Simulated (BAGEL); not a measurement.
**SiNH4 (SMILES N[SiH2]): ROHF/aug-cc-pVDZ (density fitting with qzvpp-jkfit)**

What is the vertical doublet–quartet gap of SiNH4 at ROHF/aug-cc-pVDZ (density fitting with qzvpp-jkfit)? 

Program for the calculation: BAGEL 1.2.2.

## (1) The system as given

The species is SiNH4 (6 atoms), meant as a doublet with charge 0. SMILES: `N[SiH2]`. The shape is that of a PBE0-D4/def2-TZVP optimisation. This is one conformer, not always the lowest.

Bond lengths: N1–Si2 1.725 Å, N1–H3 1.008 Å, N1–H4 1.008 Å, Si2–H5 1.493 Å, Si2–H6 1.493 Å. Angles: N1–Si2–H5 107.3°, N1–Si2–H6 107.3°, Si2–N1–H3 119.9°, Si2–N1–H4 119.9°, H5–Si2–H6 110.5°, H3–N1–H4 110.9°.

## (2) A single-point energy at ROHF/aug-cc-pVDZ (density fitting with qzvpp-jkfit)

File calc.json:

```json
{ "bagel" : [

{
  "title" : "molecule",
  "basis" : "aug-cc-pvdz.json",
  "df_basis" : "qzvpp-jkfit",
  "angstrom" : true,
  "geometry" : [
    { "atom" : "N", "xyz" : [   -0.062300,   -0.863500,    0.020900 ] },
    { "atom" : "Si", "xyz" : [    0.307400,    0.815300,    0.161600 ] },
    { "atom" : "H", "xyz" : [    0.565000,   -1.475900,   -0.476400 ] },
    { "atom" : "H", "xyz" : [   -0.503600,   -1.346500,    0.787600 ] },
    { "atom" : "H", "xyz" : [    0.657400,    1.307800,   -1.204100 ] },
    { "atom" : "H", "xyz" : [   -0.921600,    1.498900,    0.664300 ] }
  ]
},
{
  "title" : "rohf",
  "nopen" : 1
},
{
  "title" : "print",
  "file" : "orbitals.molden",
  "orbitals" : true
}

]}
```

The basis set aug-cc-pVDZ is read from a file made from the Basis Set Exchange's data (not shown).

The run is started by

```bash
$ BAGEL_NUM_THREADS=1 BAGEL calc.json > calc.out
```

The log of the run:

```text
* using 1 threads per process

  ===============================================================
  ===============================================================

  *** Geometry ***

  { "atom" : "N", "xyz" : [     -0.117730,     -1.631779,      0.039495 ] },
  { "atom" : "Si", "xyz" : [      0.580902,      1.540694,      0.305380 ] },
  { "atom" : "H", "xyz" : [      1.067695,     -2.789047,     -0.900266 ] },
  { "atom" : "H", "xyz" : [     -0.951666,     -2.544516,      1.488348 ] },
  { "atom" : "H", "xyz" : [      1.242306,      2.471384,     -2.275419 ] },
  { "atom" : "H", "xyz" : [     -1.741572,      2.832510,      1.255345 ] },

  Number of auxiliary basis functions:      277

  Since a DF basis is specified, we compute 2- and 3-index integrals:
    o Being stored without compression. Storage requirement is 0.016 GB

  Number of basis functions:       86
  Number of electrons      :       25

    * METHOD: MOLECULE                             0.12

  *** Open-shell HF ***

  === Nuclear Repulsion ===
    57.5910712154

      * DIIS with orbital gradients will be used.

  === ROHF iteration (aug-cc-pvdz.json) ===
      0       -345.33256109          0.05622935           0.07
      1       -345.51442523          0.04908364           0.05
      2       -345.61452180          0.02803867           0.07
      3       -345.69224828          0.00305650           0.05
      4       -345.69405509          0.00093948           0.06
      5       -345.69454706          0.00038998           0.06
      6       -345.69466583          0.00007454           0.05
      7       -345.69471906          0.00002727           0.06
      8       -345.69472354          0.00001242           0.05
      9       -345.69472429          0.00000364           0.07
     10       -345.69472464          0.00000186           0.05
     11       -345.69472470          0.00000056           0.06
     12       -345.69472469          0.00000019           0.06
     13       -345.69472468          0.00000005           0.05
     14       -345.69472466          0.00000002           0.05
     15       -345.69472466          0.00000001           0.05
    * SCF iteration converged.

    * S^2 (ROHF) is 0.7500

    * Permanent dipole moment:
           (   -0.128995,     0.486810,    -0.158807) a.u.

    * METHOD: ROHF                                 1.01

    * METHOD: PRINT                                0.01

  ===============================================================
```

Run time: 1.4 s. Hardware: 1 thread of Intel Xeon Platinum 8375C at 2.90GHz (Ice Lake), shared host; peak memory 0.079 GiB.

## (3) The quartet

File input.json:

```json
{ "bagel": [

{
  "title": "molecule",
  "basis": "aug-cc-pvdz.json",
  "df_basis": "qzvpp-jkfit",
  "angstrom": true,
  "geometry": [
    { "atom": "N", "xyz": [   -0.062300,   -0.863500,    0.020900 ] },
    { "atom": "Si", "xyz": [    0.307400,    0.815300,    0.161600 ] },
    { "atom": "H", "xyz": [    0.565000,   -1.475900,   -0.476400 ] },
    { "atom": "H", "xyz": [   -0.503600,   -1.346500,    0.787600 ] },
    { "atom": "H", "xyz": [    0.657400,    1.307800,   -1.204100 ] },
    { "atom": "H", "xyz": [   -0.921600,    1.498900,    0.664300 ] }
  ]
},
{ "title": "rohf", "nopen": 3 },
{ "title": "print", "file": "orbitals.molden", "orbitals": true }

]}
```

The basis set aug-cc-pVDZ is read from a file made from the Basis Set Exchange's data (not shown).

The run is started by

```bash
$ BAGEL_NUM_THREADS=1 BAGEL input.json > input.out
```

The log of the run:

```text
* using 1 threads per process

  ===============================================================
  ===============================================================

  *** Geometry ***

  { "atom" : "N", "xyz" : [     -0.117730,     -1.631779,      0.039495 ] },
  { "atom" : "Si", "xyz" : [      0.580902,      1.540694,      0.305380 ] },
  { "atom" : "H", "xyz" : [      1.067695,     -2.789047,     -0.900266 ] },
  { "atom" : "H", "xyz" : [     -0.951666,     -2.544516,      1.488348 ] },
  { "atom" : "H", "xyz" : [      1.242306,      2.471384,     -2.275419 ] },
  { "atom" : "H", "xyz" : [     -1.741572,      2.832510,      1.255345 ] },

  Number of auxiliary basis functions:      277

  Since a DF basis is specified, we compute 2- and 3-index integrals:
    o Being stored without compression. Storage requirement is 0.016 GB

  Number of basis functions:       86
  Number of electrons      :       25

    * METHOD: MOLECULE                             0.11

  *** Open-shell HF ***

  === Nuclear Repulsion ===
    57.5910712154

      * DIIS with orbital gradients will be used.

  === ROHF iteration (aug-cc-pvdz.json) ===
      0       -344.85925729          0.05836278           0.06
      1       -344.85299062          0.08553255           0.06
      2       -344.75188015          0.06583530           0.05
      3       -345.41452246          0.02607017           0.07
      4       -345.48978955          0.00607280           0.05
      5       -345.49692250          0.00113158           0.06
      6       -345.49748354          0.00069853           0.06
      7       -345.49786454          0.00030917           0.05
      8       -345.49794813          0.00010027           0.07
      9       -345.49796172          0.00003636           0.05
     10       -345.49796230          0.00001171           0.06
     11       -345.49796242          0.00000425           0.06
     12       -345.49796240          0.00000172           0.05
     13       -345.49796247          0.00000097           0.07
     14       -345.49796250          0.00000046           0.05
     15       -345.49796253          0.00000021           0.06
     16       -345.49796254          0.00000010           0.06
     17       -345.49796254          0.00000005           0.06
     18       -345.49796254          0.00000002           0.07
     19       -345.49796254          0.00000001           0.05
    * SCF iteration converged.

    * S^2 (ROHF) is 3.7500

    * Permanent dipole moment:
           (    0.066711,    -1.223810,     0.181604) a.u.

    * METHOD: ROHF                                 1.31

    * METHOD: PRINT                                0.02

  ===============================================================
```

It took 1.6 s on 1 thread of Intel Xeon Platinum 8375C at 2.90GHz (Ice Lake), shared host; peak memory 0.079 GiB.

## (4) Outcome

At ROHF/aug-cc-pVDZ (density fitting with qzvpp-jkfit):

```
                                        quantity          value
                           doublet: total energy  -345.69472 Eh
                          doublet: dipole moment         1.34 D
                                   doublet: ⟨S²⟩          0.750
                           quartet: total energy  -345.49796 Eh
                          quartet: dipole moment         3.15 D
                                   quartet: ⟨S²⟩          3.750
vertical energy of the quartet above the doublet       5.354 eV
```

What this shows: At this shape the quartet lies 5.35 eV (123 kcal/mol) above the doublet.
